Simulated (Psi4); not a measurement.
## Vertical ionisation from total energies

System: Cl2, singlet, geometry from GFN2-xTB. Level: BLYP/def2-SV(P) in Psi4. Sums are taken with unrounded values, so a last digit can differ.

Total energies at one geometry, open shells unrestricted:

| state | E (Eh) |
|---|---|
| charge +0, multiplicity 1 | -920.05997 |
| charge +1, multiplicity 2 | -919.65675 |

The vertical ionisation energy is the energy of the cation less that of the neutral molecule, both at the neutral's geometry: IP = E(+1) - E(0) = 0.40321 Eh × 27.2114 eV/Eh = 10.97 eV. All are values of this method in this basis, for the states on which the SCF converged; none is measured.
